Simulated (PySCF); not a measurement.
Species: C4H4F2.
SMILES with atom numbers: `[CH:1]#[C:2][C:3]([CH3:4])([F:5])[F:6]` (hydrogens: H7 on C1; H8, H9, H10 on C4)

Cartesian coordinates in Å at the GFN2-xTB level; atoms count from 1:
```
atom  x, y, z in Å
C1     2.2757    0.3688    0.3031
C2     1.1576   -0.0125    0.1151
C3    -0.1970   -0.4939   -0.1331
C4    -1.2445    0.2838    0.6479
F5    -0.2807   -1.8256    0.1743
F6    -0.4737   -0.4299   -1.4726
H7     3.2512    0.7151    0.4773
H8    -1.2038    1.3316    0.3622
H9    -2.2291   -0.1191    0.4201
H10   -1.0469    0.1862    1.7120
```

Method used: TDDFT PBE0/def2-SVPD, vertical, gas phase, core orbitals frozen in the response (PySCF 2.14.0, density-fitted response routines).

Ground-to-excited transition dipoles (e·a0, same axes as the geometry; the sign carries no meaning), for the states with f of 0.002 or more among the lowest 8:

```
state  E (eV)      μx      μy      μz
   S4   8.345   0.133  -0.411  -0.364
   S5   8.444  -0.043   0.318  -0.376
   S7   9.092  -0.177  -0.056  -0.026
   S8   9.170   0.728   0.072  -0.025
```

(1) What oscillator strength does each state have?

(2) Label these states by symmetry in Cs.

(3) What angle do the transition dipoles of S4 and S8 make?

(4) How is the summed strength of these states shared among x, y and z?

(5) What peak molar absorption coefficient would the strongest computed level give as a lone Gaussian band 0.5 eV wide at half height?

Answers

(1) f = (2/3) ΔE |μ|² with ΔE in hartree (27.2114 eV).

```
state  |μ|² (au)  |μ| (D)      f
   S4      0.319     1.44  0.065
   S5      0.244     1.26  0.050
   S7      0.035     0.48  0.008
   S8      0.536     1.86  0.120
```

(2) The ground state is totally symmetric, so the direction of μ fixes the label. Polarised normal to the mirror plane, so A″: S5. Polarised in the mirror plane, so A′: S4, S7 and S8.

(3) |cos θ| = |μa·μb| / (|μa| |μb|) = 0.19, so θ ≈ 79° (taken between 0 and 90°, since the signs are arbitrary).

(4) (2/3) Σ ΔE μα² gives 0.130 for x, 0.057 for y and 0.057 for z, 0.244 in all.

(5) ε(max) = 2.175×10⁸ f / FWHM, with the width in cm⁻¹. S8: 2.175×10⁸ × 0.1204 / 4033 ≈ 6500 L mol⁻¹ cm⁻¹.

Cost: the TDDFT PBE0/def2-SVPD run behind this (10 atoms in its input) needed 54 s (wall time) on one thread of Intel Xeon at 2.5 GHz, with a peak memory of 0.66 GiB. The host was shared with other jobs, which can slow a run.
